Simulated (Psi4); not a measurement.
# NH (imidogen): UPBE/aug-cc-pVTZ

Aim: the vertical ionisation energy of NH (imidogen) at UPBE/aug-cc-pVTZ, from 2 runs. 

The results are computed with Psi4 1.11.

### Step 1. Starting point

NH has 2 atoms, charge 0, and is taken as a triplet. SMILES: `[NH]`. The bond length is the measured one.

Bond lengths: N1–H2 1.036 Å.

### Step 2. The energy at UPBE/aug-cc-pVTZ

The input, hn.xyz:

```xyz
2
HN
N      0.000000     0.000000     0.000000
H      0.000000     0.000000     1.036210
```

The input, job.py:

```python
import psi4

psi4.set_memory(1600000000)
psi4.set_num_threads(1)
psi4.set_output_file('run.log', False)

with open('hn.xyz') as f:
    atoms = ''.join(f.readlines()[2:])
m = psi4.geometry('0 3\n' + atoms + 'symmetry c1')

options = {'reference': 'uks', 'puream': True, 'e_convergence': 1e-09, 'd_convergence': 1e-08, 'scf_type': 'pk', 'dft_radial_points': 99, 'dft_spherical_points': 590, 'maxiter': 100}
psi4.set_options(options)

E, wfn = psi4.energy('pbe/aug-cc-pVTZ', return_wfn=True)
psi4.oeprop(wfn, 'MAYER_INDICES', 'WIBERG_LOWDIN_INDICES', 'MULLIKEN_CHARGES')
print('E =', round(E, 9))
```

Command:

```console
python job.py
```

run.log:

```text
[...]
  Running in c1 symmetry.
[...]
  Nuclear repulsion =    3.574797072687969
[...]
  Multiplicity = 3
[...]
  Nalpha       = 5
  Nbeta        = 3
[...]
    Number of basis functions: 69
[...]
   @UKS iter   1:   -55.11327515226331   -3.75853e-01   5.16948e-03 DIIS/ADIIS
[...]
   @UKS iter   9:   -55.17172901775709   -1.79696e-11   7.04380e-09 DIIS
[...]
   @S^2 Observed:                2.005063335E+00
[...]
    Orbital Energies [Eh]
    ---------------------
    Alpha Occupied:
       1A    -14.070231     2A     -0.769327     3A     -0.357925
       4A     -0.291041     5A     -0.291041
    Alpha Virtual:
       6A     -0.023757     7A      0.061979     8A      0.061979
       9A      0.063155    10A      0.084123    11A      0.138123
      12A      0.175460    13A      0.175460    14A      0.296466
      15A      0.313093    16A      0.313093    17A      0.374911
      18A      0.421892    19A      0.421892    20A      0.562386
      21A      0.562386    22A      0.581320    23A      0.611101
      24A      0.757908    25A      0.757908    26A      0.778554
[...]
  @UKS Final Energy:   -55.17172901775709
   => Energetics <=
    Nuclear Repulsion Energy =              3.5747970726879688
    One-Electron Energy =                 -81.6038178286787286
    Two-Electron Energy =                  29.9570287991238615
    DFT Exchange-Correlation Energy =      -7.0997370608901926
    Empirical Dispersion Energy =           0.0000000000000000
    VV10 Nonlocal Energy =                  0.0000000000000000
    Total Energy =                        -55.1717290177570874
[...]
 Multipole Moments:
 ------------------------------------------------------------------------------------
     Multipole            Electronic (a.u.)      Nuclear  (a.u.)        Total (a.u.)
 ------------------------------------------------------------------------------------
 L = 1.  Multiply by 2.5417464519 to convert [e a0] to [Debye]
 Dipole X            :          0.0000000            0.0000000            0.0000000
 Dipole Y            :          0.0000000            0.0000000            0.0000000
 Dipole Z            :         -0.3228349            0.9063969            0.5835621
 Magnitude           :                                                    0.5835621
[...]
  Mulliken Charges: (a.u.)
   Center  Symbol    Alpha    Beta     Spin     Total
       1     N     4.59600  2.61013  1.98587 -0.20613
       2     H     0.40400  0.38987  0.01413  0.20613
   Total alpha =  5.00000, Total beta =  3.00000, Total charge =  0.00000
  Mayer Bond Indices:
  Total Bond Index:
  Irrep: 1 Size: 2 x 2
                 1                   2
[...]
```

The script printed:

```text
E = -55.171729018
```

It took 3.9 s on 1 thread of Intel Xeon 6975P-C (Granite Rapids), shared host; peak memory 0.5 GiB.

### Step 3. The doublet cation

The input, run_ase.py:

```python
import numpy as np
from ase.calculators.psi4 import Psi4
from ase import Atoms

mol = Atoms(['N', 'H'], positions=[
    [0.000000, 0.000000, 0.000000],
    [0.000000, 0.000000, 1.036210],
])
calc = Psi4(atoms=mol, method='pbe', basis='aug-cc-pVTZ', memory='1600MB', num_threads=1, charge=1, multiplicity=2, label='calc', reference='uks')
calc.psi4.set_options({'puream': True, 'e_convergence': 1e-09, 'd_convergence': 1e-08, 'scf_type': 'pk', 'dft_radial_points': 99, 'dft_spherical_points': 590, 'maxiter': 100})
mol.calc = calc

print(f'energy: {mol.get_potential_energy():.6f} eV')
```

Command:

```console
python run_ase.py
```

calc.dat:

```text
[...]
  Running in c1 symmetry.
[...]
  Nuclear repulsion =    3.574797072687968
[...]
  Multiplicity = 2
[...]
  Nalpha       = 4
  Nbeta        = 3
[...]
    Number of basis functions: 69
[...]
   @UKS iter   1:   -54.65785683353685    7.95654e-02   1.68729e-03 ADIIS/DIIS
[...]
   @UKS iter   8:   -54.66492166553043   -4.17444e-11   8.22454e-09 DIIS
[...]
   @S^2 Observed:                7.521107068E-01
[...]
    Orbital Energies [Eh]
    ---------------------
    Alpha Occupied:
       1A    -14.639691     2A     -1.229713     3A     -0.800650
       4A     -0.752276
    Alpha Virtual:
       5A     -0.724587     6A     -0.286542     7A     -0.156467
       8A     -0.142133     9A     -0.136553    10A     -0.105176
      11A     -0.052297    12A     -0.045118    13A     -0.044167
      14A      0.035566    15A      0.039473    16A      0.078797
      17A      0.141554    18A      0.167032    19A      0.169079
      20A      0.267649    21A      0.274734    22A      0.301701
      23A      0.332913    24A      0.481935    25A      0.483106
[...]
  @UKS Final Energy:   -54.66492166553043
   => Energetics <=
    Nuclear Repulsion Energy =              3.5747970726879683
    One-Electron Energy =                 -77.6646115510070558
    Two-Electron Energy =                  26.1407886359721715
    DFT Exchange-Correlation Energy =      -6.7158958231835149
    Empirical Dispersion Energy =           0.0000000000000000
    VV10 Nonlocal Energy =                  0.0000000000000000
    Total Energy =                        -54.6649216655304286
[...]
 Multipole Moments:
 ------------------------------------------------------------------------------------
     Multipole            Electronic (a.u.)      Nuclear  (a.u.)        Total (a.u.)
 ------------------------------------------------------------------------------------
 L = 1.  Multiply by 2.5417464519 to convert [e a0] to [Debye]
 Dipole X            :         -0.0000000            0.0000000           -0.0000000
 Dipole Y            :          0.0000000            0.0000000            0.0000000
 Dipole Z            :         -0.1488790            0.9063969            0.7575179
 Magnitude           :                                                    0.7575179
[...]
```

On the terminal:

```text
energy: -1487.508285 eV
```

Run time: 3.6 s. Hardware: 1 thread of Intel Xeon 6975P-C (Granite Rapids), shared host; peak memory 0.52 GiB.

### Step 4. What came out

Level: UPBE/aug-cc-pVTZ.

| quantity | value |
| --- | --- |
| triplet NH: total energy | -55.17173 Eh |
| triplet NH: dipole moment | 1.48 D |
| triplet NH: HOMO energy (highest over α and β) | -7.92 eV |
| triplet NH: LUMO energy (lowest over α and β) | -4.32 eV |
| triplet NH: ⟨S²⟩ | 2.005 |
| doublet cation: total energy | -54.66492 Eh |
| doublet cation: HOMO energy (highest over α and β) | -20.47 eV |
| doublet cation: LUMO energy (lowest over α and β) | -19.72 eV |
| doublet cation: ⟨S²⟩ | 0.752 |
| vertical ionisation energy (to the doublet cation) | 13.791 eV |

What this shows: Removing an electron at fixed nuclei costs 13.79 eV (1331 kJ/mol).
